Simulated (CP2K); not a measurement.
# P2H4 (diphosphine): PBE/TZV2P-MOLOPT-PBE-GTH (core potential), part 2 of 2

CP2K 2026.2.

### Step 3. The doublet cation

Contents of run.inp:

```
&global
  project run
  run_type ENERGY
  print_level MEDIUM
&end

&force_eval
  method Quickstep
  &dft
    basis_set_file_name BASIS_MOLOPT_UZH
    potential_file_name POTENTIAL_UZH
    charge 1
    multiplicity 2
    spin_polarized T
    ! Quickstep
    &qs
      method GPW
      eps_default 1.0E-10
    &end
    ! real-space grids
    &mgrid
      cutoff 400
      rel_cutoff 50
      ngrids 4
    &end
    ! isolated system
    &poisson
      periodic NONE
      poisson_solver MULTIPOLE
    &end
    ! SCF settings
    &scf
      scf_guess ATOMIC
      eps_scf 1.0E-06
      max_scf 100
      added_mos 5
      &diagonalization
        algorithm STANDARD
      &end
      &mixing
        method BROYDEN_MIXING
        alpha 0.2
        nbuffer 8
      &end
    &end
    &xc
      &xc_functional PBE
      &end
    &end
    ! extra output
    &print
      &moments
        periodic F
        reference COM
        max_moment 1
      &end
      &mo ON
        energies T
        occupation_numbers T
        ndigits 6
        &each
          qs_scf 0
        &end
        add_last NUMERIC
      &end
      &hirshfeld OFF
      &end
    &end
  &end
  ! atoms, cell and kinds
  &subsys
    &cell
      abc 8.1 10 9.2
      periodic NONE
    &end
    &coord
      P      0.365100    -1.048800    -0.082300
      P     -0.365200     1.049100     0.078100
      H     -0.497000    -1.521600     0.945000
      H     -0.572100    -1.392900    -1.094900
      H      0.502800     1.524600    -0.942900
      H      0.566400     1.389600     1.097000
    &end
    &topology
      &center_coordinates
      &end
    &end
    &kind P
      basis_set TZV2P-MOLOPT-PBE-GTH-q5
      potential GTH-PBE-q5
    &end
    &kind H
      basis_set TZV2P-MOLOPT-PBE-GTH-q1
      potential GTH-PBE-q1
    &end
  &end
&end
```

Started as:

```sh
$ OMP_NUM_THREADS=1 cp2k.psmp run.inp > run.out
```

What it wrote:

```text
CP2K| version string:                                       CP2K version 2026.2
 CP2K| Input file name                                                   run.inp

 GLOBAL| Basis set file name                                    BASIS_MOLOPT_UZH
 GLOBAL| Potential file name                                       POTENTIAL_UZH
 GLOBAL| Coordinate file name                                      __STD_INPUT__
 GLOBAL| Method name                                                        CP2K
 GLOBAL| Project name                                                        run
 GLOBAL| Run type                                                         ENERGY
 GLOBAL| FFT library                                                       FFTW3
 GLOBAL| Diagonalization library                                       ScaLAPACK
 GLOBAL| Global print level                                               MEDIUM
 GLOBAL| Total number of message passing processes                             1
 GLOBAL| Number of threads for this process                                    1
 GLOBAL| CPU model name                                                  UNKNOWN

 CELL| Volume [angstrom^3]:                                           745.200000
 CELL| Vector a [angstrom]:       8.100     0.000     0.000   |a| =     8.100000
 CELL| Vector b [angstrom]:       0.000    10.000     0.000   |b| =    10.000000
 CELL| Vector c [angstrom]:       0.000     0.000     9.200   |c| =     9.200000
 CELL| Angle (b,c), alpha [degree]:                                    90.000000
 CELL| Angle (a,c), beta  [degree]:                                    90.000000
 CELL| Angle (a,b), gamma [degree]:                                    90.000000
 CELL| Numerically orthorhombic:                                             YES
 CELL| Periodicity                                                          NONE

 GENERATE|  Preliminary Number of Bonds generated:                             0
 GENERATE|  Achieved consistency in connectivity generation.

 PW_GRID| Information for grid number                                          1
 PW_GRID| Cutoff [a.u.]                                                     31.8
 PW_GRID| spherical cutoff:                                                   NO
 PW_GRID|   Bounds   1              0      49                Points:          50
 PW_GRID|   Bounds   2              0      49                Points:          50
 PW_GRID|   Bounds   3              0      49                Points:          50
 PW_GRID| Volume element (a.u.^3)  0.4023E-01     Volume (a.u.^3)      5028.8589
 PW_GRID| Grid span                                                    HALFSPACE

 DFT| Spin unrestricted (spin-polarized) Kohn-Sham calculation               UKS
 DFT| Multiplicity                                                             2
 DFT| Number of spin states                                                    2
 DFT| Charge                                                                   1
 DFT| Self-interaction correction (SIC)                                       NO
 DFT| Cutoffs: density                                              1.000000E-10
 DFT|          gradient                                             1.000000E-10
 DFT|          tau                                                  1.000000E-10
 DFT|          cutoff_smoothing_range                               0.000000E+00
 DFT| XC density smoothing                                                  NONE
 DFT| XC derivatives                                                          PW

 FUNCTIONAL| PBE:

 QS| Method:                                                                 GPW
 QS| Density plane wave grid type                        NON-SPHERICAL FULLSPACE
 QS| Number of grid levels:                                                    4
 QS| Density cutoff [a.u.]:                                                200.0
 QS| Multi grid cutoff [a.u.]: 1) grid level                               200.0
 QS|                           2) grid level                                66.7
 QS|                           3) grid level                                22.2
 QS|                           4) grid level                                 7.4
 QS| Grid level progression factor:                                          3.0
 QS| Relative density cutoff [a.u.]:                                        25.0
 QS| Interaction thresholds: eps_pgf_orb:                                1.0E-05
 QS|                         eps_filter_matrix:                          0.0E+00
 QS|                         eps_core_charge:                            1.0E-12
 QS|                         eps_rho_gspace:                             1.0E-10
 QS|                         eps_rho_rspace:                             1.0E-10
 QS|                         eps_gvg_rspace:                             1.0E-05
 QS|                         eps_ppl:                                    1.0E-02
 QS|                         eps_ppnl:                                   1.0E-07

 ATOMIC KIND INFORMATION

  1. Atomic kind: P                                     Number of atoms:       2

     Orbital Basis Set                                   TZV2P-MOLOPT-PBE-GTH-q5

       Number of orbital shell sets:                                           1
       Number of orbital shells:                                               9
       Number of primitive Cartesian functions:                                4
[... 136 lines left out ...]
                  Iteration          Convergence                     Energy [au]
[... 7 lines left out ...]
 Energy components [Hartree]           Total Energy ::           -6.295587437943
                                        Band Energy ::           -1.516045246136
                                     Kinetic Energy ::            2.372112684896
                                   Potential Energy ::           -8.667700122839
[... 1 line left out ...]
                                        Core Energy ::          -10.063435457339
                                          XC Energy ::           -1.454817777172
                                     Coulomb Energy ::            5.222665796569
                       Total Pseudopotential Energy ::          -12.496846060064
                       Local Pseudopotential Energy ::          -13.871892029905
                    Nonlocal Pseudopotential Energy ::            1.375045969840
[... 20 lines left out ...]
                  Iteration          Convergence                     Energy [au]
[... 6 lines left out ...]
 Energy components [Hartree]           Total Energy ::           -0.424114007691
                                        Band Energy ::           -0.198799540676
                                     Kinetic Energy ::            0.462903625467
                                   Potential Energy ::           -0.887017633158
[... 1 line left out ...]
                                        Core Energy ::           -0.479182004469
                                          XC Energy ::           -0.244447840446
                                     Coulomb Energy ::            0.299515837225
                       Total Pseudopotential Energy ::           -0.960851778720
                       Local Pseudopotential Energy ::           -0.960851778720
                    Nonlocal Pseudopotential Energy ::            0.000000000000
[... 35 lines left out ...]
  Step     Update method      Time    Convergence         Total energy    Change
[... 1 line left out ...]
  Decoupling Energy:                                               0.1019999309
[... 1 line left out ...]
  Decoupling Energy:                                               0.1010105979
[... 1 line left out ...]
  Decoupling Energy:                                               0.0978265266
[... 1 line left out ...]
  Decoupling Energy:                                               0.0975806484
[... 1 line left out ...]
  Decoupling Energy:                                               0.0970676104
[... 1 line left out ...]
  Decoupling Energy:                                               0.0969182697
[... 1 line left out ...]
  Decoupling Energy:                                               0.0967373073
[... 1 line left out ...]
  Decoupling Energy:                                               0.0966840065
[... 1 line left out ...]
  Decoupling Energy:                                               0.0966730031
[... 1 line left out ...]
  Decoupling Energy:                                               0.0966856398
[... 1 line left out ...]
  Decoupling Energy:                                               0.0966874329
[... 1 line left out ...]
  Decoupling Energy:                                               0.0966939344
[... 1 line left out ...]
  Decoupling Energy:                                               0.0966931054
    13 Broy./Diag. 0.20E+00    1.6     0.00004274       -15.1877283461  9.46E-04
  Decoupling Energy:                                               0.0966920409
    14 Broy./Diag. 0.20E+00    1.6     0.00003654       -15.1877796188 -5.13E-05
  Decoupling Energy:                                               0.0966917735
    15 Broy./Diag. 0.20E+00    1.6     0.00001445       -15.1879454025 -1.66E-04
  Decoupling Energy:                                               0.0966914742
    16 Broy./Diag. 0.20E+00    1.6     0.00000973       -15.1879707330 -2.53E-05
  Decoupling Energy:                                               0.0966915208
    17 Broy./Diag. 0.20E+00    1.6     0.00000573       -15.1879438902  2.68E-05
  Decoupling Energy:                                               0.0966916326
    18 Broy./Diag. 0.20E+00    1.6     0.00000675       -15.1879409808  2.91E-06
  Decoupling Energy:                                               0.0966916143
    19 Broy./Diag. 0.20E+00    1.6     0.00000168       -15.1879361438  4.84E-06
  Decoupling Energy:                                               0.0966915728
    20 Broy./Diag. 0.20E+00    1.6     0.00000094       -15.1879332545  2.89E-06

  *** SCF run converged in    20 steps ***

  Electronic density on regular grids:        -13.0000000000        0.0000000000
  Core density on regular grids:               13.9999999983       -0.0000000017
  Total charge density on r-space grids:        0.9999999983
  Total charge density g-space grids:           0.9999999983

  Overlap energy of the core charge distribution:               0.00000011143199
  Self energy of the core charge distribution:                -38.41727023819772
  Core Hamiltonian energy:                                      8.71763091653768
  Hartree energy:                                              18.94210880204832
  Exchange-correlation energy:                                 -4.43040284635034

  Total energy:                                               -15.18793325453006

 MO| ALPHA EIGENVALUES AND OCCUPATION NUMBERS
 MO|
 MO|  Index      Eigenvalue [a.u.]        Eigenvalue [eV]             Occupation
 MO|      1              -0.876539             -23.851827               1.000000
 MO|      2              -0.783778             -21.327693               1.000000
 MO|      3              -0.606111             -16.493106               1.000000
[... 8 lines of this table left out ...]
 MO|     12              -0.160644              -4.371337               0.000000
 MO| Sum:                                                               7.000000
 MO| E(Fermi):           -0.486433 a.u.        -13.236508 eV
 MO| Band gap:            0.204162 a.u.          5.555529 eV

 MO| BETA EIGENVALUES AND OCCUPATION NUMBERS
 MO|
 MO|  Index      Eigenvalue [a.u.]        Eigenvalue [eV]             Occupation
 MO|      1              -0.866233             -23.571397               1.000000
 MO|      2              -0.769469             -20.938329               1.000000
 MO|      3              -0.601756             -16.374624               1.000000
[... 7 lines of this table left out ...]
 MO|     11              -0.203167              -5.528447               0.000000
 MO| Sum:                                                               6.000000
 MO| E(Fermi):           -0.525225 a.u.        -14.292098 eV
 MO| Band gap:            0.086349 a.u.          2.349676 eV

  Integrated spin density:                                          1.0000000000
  Integrated absolute spin density:                                 1.1015672411
  Ideal and single determinant S**2 :                    0.750000       0.758634

 !-----------------------------------------------------------------------------!
                     Mulliken Population Analysis

 #  Atom  Element  Kind  Atomic population (alpha,beta) Net charge  Spin moment
       1     P        1         2.538679     2.082164     0.379157     0.456514
       2     P        1         2.538678     2.082134     0.379188     0.456544
       3     H        2         0.480635     0.459061     0.060304     0.021575
       4     H        2         0.480684     0.458787     0.060529     0.021897
       5     H        2         0.480773     0.458804     0.060423     0.021969
       6     H        2         0.480551     0.459050     0.060399     0.021500
 # Total charge and spin        7.000000     6.000000     1.000000     1.000000

 !-----------------------------------------------------------------------------!

 ELECTRIC/MAGNETIC MOMENTS
  Reference Point [Bohr]              7.65869073      9.44605355      8.68715132
  Charges
    Electronic=    -13.00000000    Core=    14.00000000    Total=     1.00000000
  Dipoles are based on the traditional operator.
  Dipole moment [Debye]
    X=  0.5813447E-04 Y= -0.1104001E-03 Z=  0.2821980E-02  Total=      0.0028247

 ENERGY| Total FORCE_EVAL ( QS ) energy [hartree]            -15.187933254530057

 MEMORY| Estimated peak process memory [MiB]                                1751

 -------------------------------------------------------------------------------
 ----                             MULTIGRID INFO                            ----
 -------------------------------------------------------------------------------
 count for grid        1:           4801          cutoff [a.u.]          200.00
 count for grid        2:           5759          cutoff [a.u.]           66.67
 count for grid        3:           5605          cutoff [a.u.]           22.22
 count for grid        4:           1943          cutoff [a.u.]            7.41
 total gridlevel count  :          18108

 -------------------------------------------------------------------------------
 -                                                                             -
 -                                T I M I N G                                  -
 -                                                                             -
 -------------------------------------------------------------------------------
 SUBROUTINE                       CALLS  ASD         SELF TIME        TOTAL TIME
                                MAXIMUM       AVERAGE  MAXIMUM  AVERAGE  MAXIMUM
 CP2K                                 1  1.0    0.103    0.103   32.537   32.537
 qs_energies                          1  2.0    0.000    0.000   31.951   31.951
 scf_env_do_scf                       1  3.0    0.000    0.000   31.394   31.394
 scf_env_do_scf_inner_loop           20  4.0    0.001    0.001   31.394   31.394
 qs_ks_update_qs_env                 20  5.0    0.000    0.000   22.281   22.281
 rebuild_ks_matrix                   20  6.0    0.000    0.000   22.279   22.279
 qs_ks_build_kohn_sham_matrix        20  7.0    0.002    0.002   22.279   22.279
 qs_vxc_create                       20  8.0    0.000    0.000   17.846   17.846
 xc_vxc_pw_create                    20  9.0    0.284    0.284   17.846   17.846
 fft_wrap_pw1pw2                    709 10.1    0.010    0.010   15.763   15.763
 fft_wrap_pw1pw2_200                463 11.5    0.105    0.105   15.295   15.295
 xc_rho_set_and_dset_create          20 10.0    0.278    0.278   10.627   10.627
 fft3d_s                            710 12.1    9.394    9.394    9.402    9.402
 xc_pw_derive                       240 11.0    0.002    0.002    9.080    9.080
 xc_pw_divergence                    40 10.0    0.001    0.001    6.746    6.746
 -------------------------------------------------------------------------------

 -------------------------------------------------------------------------------
```

Run time: 33 s. Hardware: 1 thread of Arm Neoverse V2, shared host; peak memory 1.7 GiB.

### Step 4. Results

The summary covers parts 1 to 2.

At PBE/TZV2P-MOLOPT-PBE-GTH (core potential):

| quantity | value |
| --- | --- |
| singlet P2H4: total energy | -15.51471 Eh |
| singlet P2H4: dipole moment | 0.00 D |
| singlet P2H4: HOMO energy | -5.79 eV |
| singlet P2H4: LUMO energy | -0.99 eV |
| singlet P2H4: HOMO–LUMO gap | 4.80 eV |
| doublet cation: total energy | -15.18793 Eh |
| doublet cation: HOMO energy (highest over α and β) | -13.24 eV |
| doublet cation: LUMO energy (lowest over α and β) | -11.94 eV |
| doublet cation: ⟨S²⟩ | 0.759 |
| vertical ionisation energy (to the doublet cation) | 8.892 eV |

**Reading.** Removing an electron at fixed nuclei costs 8.89 eV (858 kJ/mol). The negative HOMO energy of the first species, 5.79 eV, lies 3.10 eV below that difference.
